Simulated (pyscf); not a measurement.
# Substitution at C: [Be–CH₂–CH₃]• + propane (H₃C–CH₂–CH₃) → H₃C–CH₂–Be–CH₂–CH₃ + methyl (CH₃•)

Gas phase, doublet surface, charge 0. Bonds broken: C2–C16. Bonds formed: Be1–C2. Single points on ωB97X-D3(BJ)/def2-SVP structures (PySCF, gas phase).

Transition state (Å):

```xyz
19

Be    -1.2708     0.1814    -0.0357
C     -0.3372    -1.2625     0.4723
C     -0.7594    -2.6324    -0.0414
C     -1.3527     1.8730     0.1496
C     -0.1600     2.5158     0.8853
H     -0.7206    -0.8552     1.4258
H      0.4131    -0.6484    -0.0584
H     -1.7947    -2.8556     0.2545
H     -0.7273    -2.6610    -1.1403
H     -0.1158    -3.4443     0.3378
H     -1.4717     2.3436    -0.8458
H     -2.2926     2.1245     0.6806
H     -0.0372     2.1060     1.9032
H      0.7919     2.3369     0.3554
H     -0.2641     3.6097     0.9922
C      1.2643    -1.7582     1.6280
H      1.6483    -0.8207     2.0515
H      0.8703    -2.4435     2.3895
H      1.9742    -2.2432     0.9458
```

One imaginary mode, 1182i cm⁻¹; descent along it reached the two sides named, in the forms told below.

| bond | change | reactant side (Å) | saddle | product side |
|---|---|---|---|---|
| C2–C16 | breaks | 1.532 | 2.036 | 3.1 |
| Be1–C2 | forms | 3.2 | 1.793 | 1.717 |

Electronic energies relative to the separated reactants (kcal/mol):

```
level                   barrier  reaction energy  reverse barrier
----------------------  -------  ---------------  ---------------
ωB97X-D3(BJ)/def2-TZVP     47.0             +7.3             39.7
PBE/def2-TZVP              35.9             +8.7             27.2
r²SCAN/def2-TZVP           37.6             +6.1             31.5
B3LYP-D3(BJ)/def2-TZVP     40.3             +5.7             34.6
PBE0-D3(BJ)/def2-TZVP      40.8             +8.7             32.1
M06-2X/def2-TZVP           42.3             +6.7             35.6
ωB97M-D3(BJ)/def2-TZVP     43.4             +4.1             39.3
HF/def2-TZVP               65.6             +4.6             60.9
```

With ωB97M-D3(BJ)/def2-TZVP energies and thermal terms (ideal gas, 1 atm, RRHO with modes under 100 cm⁻¹ raised to 100, one conformer, R ln 2 for chiral ones without a mode under 150 cm⁻¹), in kcal/mol:

```csv
T (K),ΔH‡,ΔG‡,ΔH,ΔG
298,41.3,51.1,+0.4,+0.4
600,42.6,60.6,+1.7,-0.2
900,43.8,69.3,+2.5,-1.3
1200,44.7,77.6,+2.9,-2.6
```

On the product side the descent ends in a complex (not fully relaxed), 5.0 kcal/mol under the separated species and 44.6 kcal/mol under the saddle at ωB97X-D3(BJ)/def2-TZVP. This saddle turned up in a search for another step; its sides and bond changes are read from the two ends of the descent. This is the saddle that the search found; another between the same sides may lie lower. The angle at the attacked C is 140°.
